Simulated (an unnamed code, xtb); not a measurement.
**C5H5F: 4 structures ranked**

4 gas-phase structures of C5H5F, from a drawn sample of its isomers (lower ones may exist). Each was relaxed with GFN2-xTB:

A. `FC1C=CC=C1`, a singlet
B. `CC#C/C=C/F`, a singlet
C. `FC1=CC=CC1`, a singlet
D. `C=C1C=C(F)C1`, a singlet

Q: Estimate their order in r2SCAN-D4/def2-SVP energy at these geometries, lowest first.

A: Calculated order at r2SCAN-D4/def2-SVP: C (0.000), A (0.361), D (1.079), B (1.336) eV.

Energies above the lowest of each column, in eV; the last columns are at B3LYP/def2-SVP geometries and were run for some of them only (a dash: not run or not comparable):

```csv
structure,GFN2-xTB,HF/STO-3G,r2SCAN-D4/def2-SVP,B3LYP/def2-SVP,CCSD(T)/def2-SVP + ΔMP2/def2-TZVPP
C,0.000,0.000,0.000,0.000,0.000
A,0.356,0.435,0.361,0.305,0.180
D,1.135,1.315,1.079,1.023,1.055
B,1.307,1.703,1.336,–,–
```

Every level run on C puts it lowest or level with the lowest. Frequencies (B3LYP/def2-SVP) were run for A, C, D alone. ΔMP2 is the change of the MP2 energy from the smaller to the larger basis.

Over these structures GFN2-xTB departs from r2SCAN-D4/def2-SVP by 0.025 eV on average once a common shift is removed. The r2SCAN-D4/def2-SVP energy: about 2 s on a shared host. (unnamed code, xtb 6.7.1.)

Hardware used for the timed runs behind this: 2 threads of Intel Xeon at 2.7 GHz. The machines were shared with other jobs. The unnamed code was a development build.
